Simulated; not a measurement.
Input file:

```yaml
crystal:
  periodic: [false, false, false]
  atoms:
    - {symbol: O, position_ang: [-1.109412, 0.000385, 0.000000]}
    - {symbol: H, position_ang: [-1.358721, 0.926961, 0.000000]}
    - {symbol: H, position_ang: [0.112588, 0.000385, 0.000000]}
    - {symbol: O, position_ang: [1.102588, 0.000385, 0.000000]}
    - {symbol: H, position_ang: [1.354447, -0.939565, 0.000000]}
basis:
  gaussian: {orbitals: cc-pVDZ}
magnetization: {spin_polarized: false, initial_magnetization: 1}
correlation: {active_space: {window: {electrons: 40, orbitals: 30}}}
```

```sh
$ dft run in.yaml --threads 1 --pin off --events-out ev --progress --plain --max-ram 2393MiB
```

How does this run end?

Stopped by an error. The input was made wrong on purpose (impossible active window), so the run isn't a sound calculation of what was asked.
```
387 factors; integrals over basis functions are off by at most 1.6e-3 eV
mean field evaluation 1: about -4117.0330 eV, gradient 2.7e1 eV
mean field evaluation 2: about -4117.0556 eV, gradient 2.7e1 eV
mean field evaluation 4: about -4118.8535 eV, gradient 3.5e0 eV
mean field evaluation 8: about -4118.9854 eV, gradient 1.1e0 eV
mean field evaluation 16: about -4118.9931 eV, gradient 2.1e-6 eV
mean field evaluation 32: about -4118.9874 eV, gradient 7.3e-2 eV
mean field evaluation 64: about -4117.3571 eV, gradient 9.7e-1 eV
mean field -4118.99313162 eV, -151.3702056331 hartree, gradient 2.1e-6 eV, S^2 0.750000; 7 other end points of the search recorded, 0 dependent functions left out
reference -4118.99313162 eV, -151.3702056331 hartree; 10, 9 occupied and 33, 34 virtual orbitals, 387 factors
Error: 40 electrons in 30 orbitals form no window around the highest filled level of the reference
```

The run behind this (5 atoms in its input) lasted 0.57 s of wall time on one thread of Arm Neoverse V1. The host was shared, and the program was a development build.
